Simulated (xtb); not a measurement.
xtb input (GFN2-xTB):

```bash
xtb mol.xyz --gfn 2 --sp --chrg 1 --uhf 1
```
mol.xyz:
```
5

Si    -0.00000000    -0.00000000     0.00000000
H      0.87559489     0.85467525     0.83309847
H     -0.82219976    -0.86546541     0.87529791
H     -0.88619780     0.85452031    -0.82197187
H      0.83280267    -0.84373015    -0.88642451
```

End of the output:

```
         :::::::::::::::::::::::::::::::::::::::::::::::::::::
         ::                     SUMMARY                     ::
         :::::::::::::::::::::::::::::::::::::::::::::::::::::
         :: total energy              -3.214202672590 Eh    ::
         :: gradient norm              0.010310159278 Eh/a0 ::
         :: HOMO-LUMO gap              6.101404690659 eV    ::
         ::.................................................::
         :: SCC energy                -3.246389507094 Eh    ::
         :: -> isotropic ES            0.134559827464 Eh    ::
         :: -> anisotropic ES         -0.010058236993 Eh    ::
         :: -> anisotropic XC          0.004294786524 Eh    ::
         :: -> dispersion             -0.000650795777 Eh    ::
         :: repulsion energy           0.032186834504 Eh    ::
         :: add. restraining           0.000000000000 Eh    ::
         :: total charge               1.000000000000 e     ::
         :::::::::::::::::::::::::::::::::::::::::::::::::::::

           -------------------------------------------------
          |                Property Printout                |
           -------------------------------------------------

    * Orbital Energies and Occupations

         #    Occupation            Energy/Eh            Energy/eV
      -------------------------------------------------------------
         1        2.0000           -0.9989328             -27.1823
         2        1.6667           -0.6781034             -18.4521
         3        1.6667           -0.6781034             -18.4521
         4        1.6667           -0.6781034             -18.4521 (HOMO)
         5                         -0.4538809             -12.3507 (LUMO)
         6                         -0.4538809             -12.3507
         7                         -0.4538809             -12.3507
         8                         -0.3807319             -10.3602
         9                         -0.3807319             -10.3602
        10                          0.1467250               3.9926
        11                          0.3778617              10.2821
        12                          0.3778617              10.2821
        13                          0.3778617              10.2821
      -------------------------------------------------------------
                  HL-Gap            0.2242225 Eh            6.1014 eV
             Fermi-level           -0.6217185 Eh          -16.9178 eV

     #   Z          covCN         q      C6AA      α(0)
     1  14 Si       3.653     0.528    96.814    18.863
Note: The following floating-point exceptions are signalling: IEEE_DENORMAL
normal termination of xtb
     2   1 H        0.913     0.118     1.631     1.997
     3   1 H        0.913     0.118     1.631     1.997
     4   1 H        0.913     0.118     1.631     1.997
     5   1 H        0.913     0.118     1.631     1.997

 Mol. C6AA /au·bohr⁶  :        221.361682
 Mol. C8AA /au·bohr⁸  :      10135.303845
 Mol. α(0) /au        :         26.852464

Wiberg/Mayer (AO) data.
largest (>0.10) Wiberg bond orders for each atom

 ---------------------------------------------------------------------------
     #   Z sym  total        # sym  WBO       # sym  WBO       # sym  WBO
 ---------------------------------------------------------------------------
     1  14 Si   2.870 --     3 H    0.718     5 H    0.718     2 H    0.718
                             4 H    0.718
     2   1 H    0.764 --     1 Si   0.718
     3   1 H    0.764 --     1 Si   0.718
     4   1 H    0.764 --     1 Si   0.718
     5   1 H    0.764 --     1 Si   0.718
 ---------------------------------------------------------------------------

Topologies differ in total number of bonds
Writing topology from bond orders to xtbtopo.mol

molecular dipole:
                 x           y           z       tot (Debye)
 q only:        0.000      -0.000      -0.000
   full:        0.000      -0.000      -0.000       0.000
molecular quadrupole (traceless):
                xx          xy          yy          xz          yz          zz
 q only:        0.000      -0.000       0.000      -0.000       0.000      -0.000
  q+dip:       -0.000      -0.000      -0.000      -0.000       0.000       0.000
   full:       -0.000      -0.000      -0.000      -0.000       0.000       0.000

           -------------------------------------------------
          | TOTAL ENERGY               -3.214202672590 Eh   |
          | GRADIENT NORM               0.010310159278 Eh/α |
          | HOMO-LUMO GAP               6.101404690659 eV   |
           -------------------------------------------------

------------------------------------------------------------------------
------------------------------------------------------------------------
 total:
 SCF:
```
